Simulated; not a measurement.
# Work function of the (211) face of fcc Pt at several levels of theory

No measured value is used here.

```tsv
level (code)	value (eV)
PBE	…
PBEsol	5.66
r²SCAN	5.61
```

Task: Complete the blanks.

Result: 
- PBE, value (eV): 5.55

Density-functional levels without +SOC have no spin–orbit coupling. Computed faces are unreconstructed. Each level is taken at its own relaxed cell. The program's density-functional and Hartree–Fock values are scalar-relativistic unless marked +SOC, with PAW data made under PBE.
